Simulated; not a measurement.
# Which is lower?

Two relaxed structures of C₃H₅O (charge +1), singlet (PBE0-D4/def2-TZVP; forces vanish, vibrations not checked).

A:

C1  (-0.542, 1.325, -1.460)
C2  (0.039, 0.638, -0.667)
C3  (0.746, -0.172, 0.269)
O4  (-0.242, -1.047, 1.075)
H5  (-1.053, 1.942, -2.169)
H6  (1.408, -0.916, -0.174)
H7  (1.263, 0.379, 1.055)
H8  (-0.746, -1.647, 0.493)
H9  (-0.875, -0.502, 1.579)
(Å)

B:

C1  (-0.254, 1.710, -1.351)
C2  (0.062, 0.664, -0.883)
C3  (-0.027, -0.777, 1.101)
O4  (0.444, -0.490, -0.314)
H5  (-0.537, 2.645, -1.785)
H6  (0.388, -1.257, -0.919)
H7  (0.331, 0.075, 1.672)
H8  (0.475, -1.702, 1.370)
H9  (-1.110, -0.851, 1.066)
(Å)

Computed with an electronic-structure code (basis: def2-TZVPP); correlated methods freeze the cores. B3LYP uses VWN-RPA correlation.

Problem. Which structure is lower at CCSD(T), and by how much? (To be estimated.)

Solution. By the calculation: A, by 1.403 eV (electronic energy, against the other). By their contacts, A is C₃H₅O ([CH][C][CH2][OH2]), total charge +1 and B is C₃H₅O ([CH][C][OH][CH3]), total charge +1.

All methods give the same order:

```json
{"method": "PBE-D4", "E(B) − E(A) (eV)": "1.459"}
{"method": "r2SCAN-D4", "E(B) − E(A) (eV)": "1.496"}
{"method": "PBE0-D4", "E(B) − E(A) (eV)": "1.437"}
{"method": "B3LYP-D4", "E(B) − E(A) (eV)": "1.393"}
{"method": "wB97M-V", "E(B) − E(A) (eV)": "1.404"}
{"method": "HF", "E(B) − E(A) (eV)": "1.308"}
{"method": "MP2", "E(B) − E(A) (eV)": "1.468"}
{"method": "CCSD", "E(B) − E(A) (eV)": "1.378"}
{"method": "CCSD(T)", "E(B) − E(A) (eV)": "1.403"}
```

No T1 diagnostic of these runs exceeds 0.012.

Labels in which every atom is bracketed show which atoms are joined, not bond orders.

For scale, one of the runs: CCSD(T)/def2-TZVPP, 194 basis functions, launched by `dft run in.yaml --threads 2 --pin off --events-out ev --progress --plain --max-ram 4352MiB`. Time: 58 s of wall clock on 2 CPU threads of an Arm Neoverse V2; the host was shared. Peak host memory: 2.3 GiB.
